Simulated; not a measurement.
# C2H5N: a torsion, relaxed point by point

Wanted for C2H5N: a torsion, relaxed point by point.

Computed with an electronic-structure code (the levels named in each step, unless a step's input says otherwise).

**1. The system as given**

Bond lengths: H1–N2 1.019 Å, N2–C3 1.264 Å, C3–C4 1.488 Å, C3–H5 1.100 Å, C4–H6 1.094 Å, C4–H7 1.090 Å, C4–H8 1.094 Å. Angles: H1–N2–C3 110.9°, N2–C3–C4 121.8°, N2–C3–H5 122.6°, C4–C3–H5 115.6°, C3–C4–H6 110.3°, C3–C4–H7 110.3°, C3–C4–H8 110.3°, H6–C4–H7 109.5°, H6–C4–H8 106.7°, H7–C4–H8 109.5°.

Coordinates:

```xyz
8

H     2.0200   -0.1196   -0.0738
N     1.0797   -0.4802   -0.2316
C     0.2082    0.3479    0.1586
C    -1.2482    0.0666    0.0421
H     0.4706    1.3183    0.6041
H    -1.7363    0.8346   -0.5659
H    -1.4099   -0.9122   -0.4084
H    -1.7216    0.0985    1.0283
```

**2. Turn 0°, PBE0-D4/def2-TZVP**

input.yaml

```yaml
crystal:
  periodic: [false, false, false]
  atoms:
    - { symbol: H, position_ang: [2.0199729, -0.11963116, -0.07375956] }
    - { symbol: "N", position_ang: [1.0797491, -0.48022784, -0.23155052] }
    - { symbol: C, position_ang: [0.20818349, 0.34791944, 0.15860525] }
    - { symbol: C, position_ang: [-1.24820888, 0.06657922, 0.04208729] }
    - { symbol: H, position_ang: [0.47058222, 1.31832532, 0.60406513] }
    - { symbol: H, position_ang: [-1.73631901, 0.83461935, -0.56591572] }
    - { symbol: H, position_ang: [-1.40992797, -0.91223291, -0.40835404] }
    - { symbol: H, position_ang: [-1.72163185, 0.09850861, 1.02832217] }
basis:
  gaussian: { orbitals: def2-TZVP }
hamiltonian:
  xc: pbe0
  dispersion: d4
output:
  forces: true
```

Command:

```console
$ dft run input.yaml --threads 4 --pin off --max-ram 10240MiB --backend cpu --events-out ev --progress --plain --runs-dir out
```

The log of the run, shortened:

```text
Warning: RAYON_NUM_THREADS=4 ignored (pool sized by the plan → 4); use --threads N
[...]
Functional definition: PBE0
[...]
735 factors; their error is unknown
[...]
mean field -3641.97611220 eV, -133.8401535034 hartree, gradient 7.2e-6 eV, S^2 0.000000; 0 other end points of the search recorded, 0 dependent functions left out
[...]
reference -3641.97613727 eV, -133.8401544246 hartree; 12, 12 occupied and 111, 111 virtual orbitals, 735 factors
Total energy: -3642.05334753 eV, -133.8429918494 hartree
Atom 0 at     2.019973    -0.119631    -0.073760 Å, force     0.000519    -0.000316    -0.000014 eV/Å
Atom 1 at     1.079749    -0.480228    -0.231551 Å, force    -0.000045     0.000160    -0.000143 eV/Å
Atom 2 at     0.208183     0.347919     0.158605 Å, force     0.000010    -0.000023     0.000019 eV/Å
Atom 3 at    -1.248209     0.066579     0.042087 Å, force    -0.000106     0.000022     0.000130 eV/Å
Atom 4 at     0.470582     1.318325     0.604065 Å, force    -0.000250     0.000290     0.000093 eV/Å
Atom 5 at    -1.736319     0.834619    -0.565916 Å, force     0.000058     0.000032    -0.000149 eV/Å
Atom 6 at    -1.409928    -0.912233    -0.408354 Å, force    -0.000167    -0.000125    -0.000060 eV/Å
Atom 7 at    -1.721632     0.098509     1.028322 Å, force    -0.000020    -0.000040     0.000124 eV/Å
Dipole moment:    -0.097206     0.376508     0.174651 e Å
```

Run time: 1.4 s. Hardware: 4 threads of Intel Xeon at 2.50GHz (Skylake/Cascade Lake), shared host; peak memory 0.19 GiB.

The dihedral of atoms 2, 3, 4, 6 is held, and an outer optimiser relaxed the rest on the program's forces (PBE0-D4/def2-TZVP); its steps aren't shown.

**3. Turn 20°, PBE0-D4/def2-TZVP**

input.yaml

```yaml
crystal:
  periodic: [false, false, false]
  atoms:
    - { symbol: H, position_ang: [2.01764959, -0.12062838, -0.08408959] }
    - { symbol: "N", position_ang: [1.07586868, -0.48833196, -0.21281691] }
    - { symbol: C, position_ang: [0.20911961, 0.34765238, 0.17102096] }
    - { symbol: C, position_ang: [-1.24970612, 0.06910901, 0.05557245] }
    - { symbol: H, position_ang: [0.47709189, 1.33333291, 0.57766313] }
    - { symbol: H, position_ang: [-1.65567452, 0.59614496, -0.81446483] }
    - { symbol: H, position_ang: [-1.41731531, -0.99831962, -0.08883114] }
    - { symbol: H, position_ang: [-1.79424668, 0.41860924, 0.93565225] }
basis:
  gaussian: { orbitals: def2-TZVP }
hamiltonian:
  xc: pbe0
  dispersion: d4
output:
  forces: true
```

Command:

```console
$ dft run input.yaml --threads 4 --pin off --max-ram 10240MiB --backend cpu --events-out ev --progress --plain --runs-dir out
```

The log of the run, shortened:

```text
Warning: RAYON_NUM_THREADS=4 ignored (pool sized by the plan → 4); use --threads N
[...]
[... 1 set-up line as earlier in the session ...]
[...]
735 factors; their error is unknown
[...]
mean field -3641.96033859 eV, -133.8395738338 hartree, gradient 1.0e-5 eV, S^2 0.000000; 0 other end points of the search recorded, 0 dependent functions left out
[...]
reference -3641.96036330 eV, -133.8395747418 hartree; 12, 12 occupied and 111, 111 virtual orbitals, 735 factors
[...]
Atom 3 at    -1.249706     0.069109     0.055572 Å, force     0.019849    -0.094065    -0.025652 eV/Å
Atom 4 at     0.477092     1.333333     0.577663 Å, force     0.000462    -0.000753    -0.000666 eV/Å
Atom 5 at    -1.655675     0.596145    -0.814465 Å, force    -0.016502     0.064615     0.046832 eV/Å
Atom 6 at    -1.417315    -0.998320    -0.088831 Å, force    -0.000384     0.000171    -0.000097 eV/Å
Atom 7 at    -1.794247     0.418609     0.935652 Å, force    -0.000163    -0.000856    -0.000579 eV/Å
Dipole moment:    -0.094289     0.381761     0.149631 e Å
```

Run time: 1.6 s. Hardware: 4 threads of Intel Xeon at 2.50GHz (Skylake/Cascade Lake), shared host; peak memory 0.19 GiB.

**4. Turn 40°, PBE0-D4/def2-TZVP**

input.yaml

```yaml
crystal:
  periodic: [false, false, false]
  atoms:
    - { symbol: H, position_ang: [2.01683475, -0.12574526, -0.08374493] }
    - { symbol: "N", position_ang: [1.07311651, -0.49020993, -0.20501784] }
    - { symbol: C, position_ang: [0.21147013, 0.35330014, 0.17299597] }
    - { symbol: C, position_ang: [-1.25147876, 0.07429467, 0.05839556] }
    - { symbol: H, position_ang: [0.48640621, 1.34183627, 0.56674538] }
    - { symbol: H, position_ang: [-1.58231017, 0.27704756, -0.96499784] }
    - { symbol: H, position_ang: [-1.44781862, -0.98119736, 0.25226999] }
    - { symbol: H, position_ang: [-1.8398605, 0.69152166, 0.73826102] }
basis:
  gaussian: { orbitals: def2-TZVP }
hamiltonian:
  xc: pbe0
  dispersion: d4
output:
  forces: true
```

Command:

```console
$ dft run input.yaml --threads 4 --pin off --max-ram 10240MiB --backend cpu --events-out ev --progress --plain --runs-dir out
```

The log of the run, shortened:

```text
Warning: RAYON_NUM_THREADS=4 ignored (pool sized by the plan → 4); use --threads N
[...]
[... 1 set-up line as earlier in the session ...]
[...]
735 factors; their error is unknown
[...]
mean field -3641.92482767 eV, -133.8382688317 hartree, gradient 1.4e-5 eV, S^2 0.000000; 0 other end points of the search recorded, 0 dependent functions left out
[...]
reference -3641.92485218 eV, -133.8382697323 hartree; 12, 12 occupied and 111, 111 virtual orbitals, 735 factors
[...]
Atom 3 at    -1.251479     0.074295     0.058396 Å, force     0.024392    -0.132134     0.007522 eV/Å
Atom 4 at     0.486406     1.341836     0.566745 Å, force     0.000032     0.000421    -0.000779 eV/Å
Atom 5 at    -1.582310     0.277048    -0.964998 Å, force    -0.019527     0.093130     0.024812 eV/Å
Atom 6 at    -1.447819    -0.981197     0.252270 Å, force    -0.000169     0.000090    -0.000363 eV/Å
Atom 7 at    -1.839860     0.691522     0.738261 Å, force    -0.000153    -0.000454     0.000286 eV/Å
Dipole moment:    -0.090979     0.375108     0.140690 e Å
```

Wall time 1.6 s (4 threads of Intel Xeon at 2.50GHz (Skylake/Cascade Lake), shared host); peak memory 0.19 GiB.

**5. Turn 60°, PBE0-D4/def2-TZVP**

input.yaml

```yaml
crystal:
  periodic: [false, false, false]
  atoms:
    - { symbol: H, position_ang: [2.01869694, -0.13024817, -0.0728112] }
    - { symbol: "N", position_ang: [1.07424355, -0.48526991, -0.21356383] }
    - { symbol: C, position_ang: [0.21322899, 0.36009185, 0.16109352] }
    - { symbol: C, position_ang: [-1.25208618, 0.07541472, 0.05090707] }
    - { symbol: H, position_ang: [0.49022237, 1.33853699, 0.57713885] }
    - { symbol: H, position_ang: [-1.52383121, -0.08138072, -0.99564859] }
    - { symbol: H, position_ang: [-1.49564019, -0.84507604, 0.58597636] }
    - { symbol: H, position_ang: [-1.85562737, 0.88919225, 0.45315254] }
basis:
  gaussian: { orbitals: def2-TZVP }
hamiltonian:
  xc: pbe0
  dispersion: d4
output:
  forces: true
```

Command:

```console
$ dft run input.yaml --threads 4 --pin off --max-ram 10240MiB --backend cpu --events-out ev --progress --plain --runs-dir out
```

The log of the run, shortened:

```text
Warning: RAYON_NUM_THREADS=4 ignored (pool sized by the plan → 4); use --threads N
[...]
[... 1 set-up line as earlier in the session ...]
[...]
735 factors; their error is unknown
[...]
mean field -3641.90181066 eV, -133.8374229722 hartree, gradient 7.8e-6 eV, S^2 0.000000; 0 other end points of the search recorded, 0 dependent functions left out
[...]
reference -3641.90183508 eV, -133.8374238694 hartree; 12, 12 occupied and 111, 111 virtual orbitals, 735 factors
[...]
Atom 3 at    -1.252086     0.075415     0.050907 Å, force     0.005696    -0.025653     0.008096 eV/Å
Atom 4 at     0.490222     1.338537     0.577139 Å, force    -0.000686    -0.000117     0.000470 eV/Å
Atom 5 at    -1.523831    -0.081381    -0.995649 Å, force    -0.003025     0.016446    -0.001981 eV/Å
Atom 6 at    -1.495640    -0.845076     0.585976 Å, force     0.000510     0.001106     0.000957 eV/Å
Atom 7 at    -1.855627     0.889192     0.453153 Å, force    -0.000378     0.001408    -0.000987 eV/Å
Dipole moment:    -0.089283     0.363606     0.155185 e Å
```

It took 1.6 s on 4 threads of Intel Xeon at 2.50GHz (Skylake/Cascade Lake), shared host; peak memory 0.19 GiB.

**6. Turn 80°, PBE0-D4/def2-TZVP**

input.yaml

```yaml
crystal:
  periodic: [false, false, false]
  atoms:
    - { symbol: H, position_ang: [2.02012609, -0.13019533, -0.06279292] }
    - { symbol: "N", position_ang: [1.07736912, -0.47953829, -0.22808164] }
    - { symbol: C, position_ang: [0.21205888, 0.36161957, 0.14653458] }
    - { symbol: C, position_ang: [-1.25057307, 0.07103444, 0.04299961] }
    - { symbol: H, position_ang: [0.48354988, 1.32739146, 0.59506632] }
    - { symbol: H, position_ang: [-1.47283138, -0.42742724, -0.9013826] }
    - { symbol: H, position_ang: [-1.55610023, -0.59112139, 0.8581213] }
    - { symbol: H, position_ang: [-1.84454817, 0.9837517, 0.11269747] }
basis:
  gaussian: { orbitals: def2-TZVP }
hamiltonian:
  xc: pbe0
  dispersion: d4
output:
  forces: true
```

Command:

```console
$ dft run input.yaml --threads 4 --pin off --max-ram 10240MiB --backend cpu --events-out ev --progress --plain --runs-dir out
```

The log of the run, shortened:

```text
Warning: RAYON_NUM_THREADS=4 ignored (pool sized by the plan → 4); use --threads N
[...]
[... 1 set-up line as earlier in the session ...]
[...]
735 factors; their error is unknown
[...]
mean field -3641.91763575 eV, -133.8380045333 hartree, gradient 1.4e-5 eV, S^2 0.000000; 0 other end points of the search recorded, 0 dependent functions left out
[...]
reference -3641.91766025 eV, -133.8380054338 hartree; 12, 12 occupied and 111, 111 virtual orbitals, 735 factors
[...]
Atom 3 at    -1.250573     0.071034     0.043000 Å, force    -0.017263     0.116784    -0.084163 eV/Å
Atom 4 at     0.483550     1.327391     0.595066 Å, force     0.000660    -0.000462     0.000379 eV/Å
Atom 5 at    -1.472831    -0.427427    -0.901383 Å, force     0.013164    -0.081908     0.039809 eV/Å
Atom 6 at    -1.556100    -0.591121     0.858121 Å, force    -0.000149     0.000589    -0.000253 eV/Å
Atom 7 at    -1.844548     0.983752     0.112697 Å, force     0.000002     0.000236    -0.000955 eV/Å
Dipole moment:    -0.091545     0.359166     0.177248 e Å
```

It took 1.8 s on 4 threads of Intel Xeon at 2.50GHz (Skylake/Cascade Lake), shared host; peak memory 0.19 GiB.

**7. Turn 100°, PBE0-D4/def2-TZVP**

input.yaml

```yaml
crystal:
  periodic: [false, false, false]
  atoms:
    - { symbol: H, position_ang: [2.02061182, -0.12557706, -0.06296573] }
    - { symbol: "N", position_ang: [1.07992709, -0.47935081, -0.23221561] }
    - { symbol: C, position_ang: [0.20945059, 0.35610741, 0.14411897] }
    - { symbol: C, position_ang: [-1.24866664, 0.06575218, 0.04166241] }
    - { symbol: H, position_ang: [0.47390361, 1.32170947, 0.59823919] }
    - { symbol: H, position_ang: [-1.42965573, -0.71514535, -0.69664487] }
    - { symbol: H, position_ang: [-1.63125238, -0.26328251, 1.01315978] }
    - { symbol: H, position_ang: [-1.80738577, 0.96341121, -0.23502448] }
basis:
  gaussian: { orbitals: def2-TZVP }
hamiltonian:
  xc: pbe0
  dispersion: d4
output:
  forces: true
```

Command:

```console
$ dft run input.yaml --threads 4 --pin off --max-ram 10240MiB --backend cpu --events-out ev --progress --plain --runs-dir out
```

The log of the run, shortened:

```text
Warning: RAYON_NUM_THREADS=4 ignored (pool sized by the plan → 4); use --threads N
[...]
[... 1 set-up line as earlier in the session ...]
[...]
735 factors; their error is unknown
[...]
mean field -3641.95558169 eV, -133.8393990210 hartree, gradient 1.2e-5 eV, S^2 0.000000; 0 other end points of the search recorded, 0 dependent functions left out
[...]
reference -3641.95560633 eV, -133.8393999266 hartree; 12, 12 occupied and 111, 111 virtual orbitals, 735 factors
[...]
Atom 3 at    -1.248667     0.065752     0.041662 Å, force    -0.009359     0.100075    -0.123965 eV/Å
Atom 4 at     0.473904     1.321709     0.598239 Å, force    -0.000151    -0.000134     0.000883 eV/Å
Atom 5 at    -1.429656    -0.715145    -0.696645 Å, force     0.008309    -0.067510     0.068744 eV/Å
Atom 6 at    -1.631252    -0.263283     1.013160 Å, force     0.000125     0.001000     0.000027 eV/Å
Atom 7 at    -1.807386     0.963411    -0.235024 Å, force    -0.000237     0.000200    -0.000859 eV/Å
Dipole moment:    -0.095660     0.366747     0.183591 e Å
```

Wall time 1.7 s (4 threads of Intel Xeon at 2.50GHz (Skylake/Cascade Lake), shared host); peak memory 0.19 GiB.

**8. Turn 0°, wB97M-V/def2-TZVPP**

input.yaml

```yaml
crystal:
  periodic: [false, false, false]
  atoms:
    - { symbol: H, position_ang: [2.0199729, -0.11963116, -0.07375956] }
    - { symbol: "N", position_ang: [1.0797491, -0.48022784, -0.23155052] }
    - { symbol: C, position_ang: [0.20818349, 0.34791944, 0.15860525] }
    - { symbol: C, position_ang: [-1.24820888, 0.06657922, 0.04208729] }
    - { symbol: H, position_ang: [0.47058222, 1.31832532, 0.60406513] }
    - { symbol: H, position_ang: [-1.73631901, 0.83461935, -0.56591572] }
    - { symbol: H, position_ang: [-1.40992797, -0.91223291, -0.40835404] }
    - { symbol: H, position_ang: [-1.72163185, 0.09850861, 1.02832217] }
basis:
  gaussian: { orbitals: def2-TZVPP }
hamiltonian:
  xc: { name: wB97M-V }
```

Command:

```console
$ dft run input.yaml --threads 4 --pin off --max-ram 10240MiB --backend cpu --events-out ev --progress --plain --runs-dir out
```

The log of the run, shortened:

```text
Warning: RAYON_NUM_THREADS=4 ignored (pool sized by the plan → 4); use --threads N
[...]
Functional definition: wB97M-V
[...]
  gx(w, u) = 1 - cx + cx01*u + cx10*w
  gss(w, u) = css00 + css04*u^4 + css10*w + css20*w^2 + css43*w^4*u^3
  gos(w, u) = cos00 + cos10*w + (cos20 + cos21*u)*w^2 + (cos60 + cos61*u)*w^6
[...]
      + integral(e_c_pw_mod_opposite_spin*gos(b97_w_opposite, b97_u_opposite)) + vv10(b, c)
810 factors; their error is unknown
213 factors; integrals over basis functions are off by at most 1.1e-5 eV
[...]
mean field -3644.68344055 eV, -133.9396459851 hartree, gradient 1.1e-5 eV, S^2 0.000000; 0 other end points of the search recorded, 0 dependent functions left out
reference -3644.68348026 eV, -133.9396474445 hartree; 12, 12 occupied and 151, 151 virtual orbitals, 810 factors
Total energy: -3644.68348026 eV, -133.9396474445 hartree
```

Wall time 4.4 s (4 threads of Intel Xeon at 2.50GHz (Skylake/Cascade Lake), shared host); peak memory 0.34 GiB.

**9. Turn 20°, wB97M-V/def2-TZVPP**

input.yaml

```yaml
crystal:
  periodic: [false, false, false]
  atoms:
    - { symbol: H, position_ang: [2.01764959, -0.12062838, -0.08408959] }
    - { symbol: "N", position_ang: [1.07586868, -0.48833196, -0.21281691] }
    - { symbol: C, position_ang: [0.20911961, 0.34765238, 0.17102096] }
    - { symbol: C, position_ang: [-1.24970612, 0.06910901, 0.05557245] }
    - { symbol: H, position_ang: [0.47709189, 1.33333291, 0.57766313] }
    - { symbol: H, position_ang: [-1.65567452, 0.59614496, -0.81446483] }
    - { symbol: H, position_ang: [-1.41731531, -0.99831962, -0.08883114] }
    - { symbol: H, position_ang: [-1.79424668, 0.41860924, 0.93565225] }
basis:
  gaussian: { orbitals: def2-TZVPP }
hamiltonian:
  xc: { name: wB97M-V }
```

Command:

```console
$ dft run input.yaml --threads 4 --pin off --max-ram 10240MiB --backend cpu --events-out ev --progress --plain --runs-dir out
```

The log of the run, shortened:

```text
Warning: RAYON_NUM_THREADS=4 ignored (pool sized by the plan → 4); use --threads N
[...]
[... 1 set-up line as earlier in the session ...]
[...]
  gx(w, u) = 1 - cx + cx01*u + cx10*w
  gss(w, u) = css00 + css04*u^4 + css10*w + css20*w^2 + css43*w^4*u^3
  gos(w, u) = cos00 + cos10*w + (cos20 + cos21*u)*w^2 + (cos60 + cos61*u)*w^6
[...]
      + integral(e_c_pw_mod_opposite_spin*gos(b97_w_opposite, b97_u_opposite)) + vv10(b, c)
810 factors; their error is unknown
213 factors; integrals over basis functions are off by at most 1.2e-5 eV
[...]
mean field -3644.66935790 eV, -133.9391284571 hartree, gradient 1.2e-5 eV, S^2 0.000000; 0 other end points of the search recorded, 0 dependent functions left out
reference -3644.66939762 eV, -133.9391299170 hartree; 12, 12 occupied and 151, 151 virtual orbitals, 810 factors
Total energy: -3644.66939762 eV, -133.9391299170 hartree
```

It took 4.4 s on 4 threads of Intel Xeon at 2.50GHz (Skylake/Cascade Lake), shared host; peak memory 0.34 GiB.

**10. Turn 40°, wB97M-V/def2-TZVPP**

input.yaml

```yaml
crystal:
  periodic: [false, false, false]
  atoms:
    - { symbol: H, position_ang: [2.01683475, -0.12574526, -0.08374493] }
    - { symbol: "N", position_ang: [1.07311651, -0.49020993, -0.20501784] }
    - { symbol: C, position_ang: [0.21147013, 0.35330014, 0.17299597] }
    - { symbol: C, position_ang: [-1.25147876, 0.07429467, 0.05839556] }
    - { symbol: H, position_ang: [0.48640621, 1.34183627, 0.56674538] }
    - { symbol: H, position_ang: [-1.58231017, 0.27704756, -0.96499784] }
    - { symbol: H, position_ang: [-1.44781862, -0.98119736, 0.25226999] }
    - { symbol: H, position_ang: [-1.8398605, 0.69152166, 0.73826102] }
basis:
  gaussian: { orbitals: def2-TZVPP }
hamiltonian:
  xc: { name: wB97M-V }
```

Command:

```console
$ dft run input.yaml --threads 4 --pin off --max-ram 10240MiB --backend cpu --events-out ev --progress --plain --runs-dir out
```

The log of the run, shortened:

```text
Warning: RAYON_NUM_THREADS=4 ignored (pool sized by the plan → 4); use --threads N
[...]
[... 1 set-up line as earlier in the session ...]
[...]
  gx(w, u) = 1 - cx + cx01*u + cx10*w
  gss(w, u) = css00 + css04*u^4 + css10*w + css20*w^2 + css43*w^4*u^3
  gos(w, u) = cos00 + cos10*w + (cos20 + cos21*u)*w^2 + (cos60 + cos61*u)*w^6
[...]
      + integral(e_c_pw_mod_opposite_spin*gos(b97_w_opposite, b97_u_opposite)) + vv10(b, c)
810 factors; their error is unknown
213 factors; integrals over basis functions are off by at most 1.2e-5 eV
[...]
mean field -3644.63727857 eV, -133.9379495637 hartree, gradient 1.3e-5 eV, S^2 0.000000; 0 other end points of the search recorded, 0 dependent functions left out
reference -3644.63731827 eV, -133.9379510224 hartree; 12, 12 occupied and 151, 151 virtual orbitals, 810 factors
Total energy: -3644.63731827 eV, -133.9379510224 hartree
```

Run time: 4.8 s. Hardware: 4 threads of Intel Xeon at 2.50GHz (Skylake/Cascade Lake), shared host; peak memory 0.34 GiB.

**11. Turn 60°, wB97M-V/def2-TZVPP**

input.yaml

```yaml
crystal:
  periodic: [false, false, false]
  atoms:
    - { symbol: H, position_ang: [2.01869694, -0.13024817, -0.0728112] }
    - { symbol: "N", position_ang: [1.07424355, -0.48526991, -0.21356383] }
    - { symbol: C, position_ang: [0.21322899, 0.36009185, 0.16109352] }
    - { symbol: C, position_ang: [-1.25208618, 0.07541472, 0.05090707] }
    - { symbol: H, position_ang: [0.49022237, 1.33853699, 0.57713885] }
    - { symbol: H, position_ang: [-1.52383121, -0.08138072, -0.99564859] }
    - { symbol: H, position_ang: [-1.49564019, -0.84507604, 0.58597636] }
    - { symbol: H, position_ang: [-1.85562737, 0.88919225, 0.45315254] }
basis:
  gaussian: { orbitals: def2-TZVPP }
hamiltonian:
  xc: { name: wB97M-V }
```

Command:

```console
$ dft run input.yaml --threads 4 --pin off --max-ram 10240MiB --backend cpu --events-out ev --progress --plain --runs-dir out
```

The log of the run, shortened:

```text
Warning: RAYON_NUM_THREADS=4 ignored (pool sized by the plan → 4); use --threads N
[...]
[... 1 set-up line as earlier in the session ...]
[...]
  gx(w, u) = 1 - cx + cx01*u + cx10*w
  gss(w, u) = css00 + css04*u^4 + css10*w + css20*w^2 + css43*w^4*u^3
  gos(w, u) = cos00 + cos10*w + (cos20 + cos21*u)*w^2 + (cos60 + cos61*u)*w^6
[...]
      + integral(e_c_pw_mod_opposite_spin*gos(b97_w_opposite, b97_u_opposite)) + vv10(b, c)
810 factors; their error is unknown
213 factors; integrals over basis functions are off by at most 1.1e-5 eV
[...]
mean field -3644.61650201 eV, -133.9371860389 hartree, gradient 1.2e-5 eV, S^2 0.000000; 0 other end points of the search recorded, 0 dependent functions left out
reference -3644.61654173 eV, -133.9371874986 hartree; 12, 12 occupied and 151, 151 virtual orbitals, 810 factors
Total energy: -3644.61654173 eV, -133.9371874986 hartree
```

Wall time 4.8 s (4 threads of Intel Xeon at 2.50GHz (Skylake/Cascade Lake), shared host); peak memory 0.34 GiB.

(Part 1 of 3 ends here.)
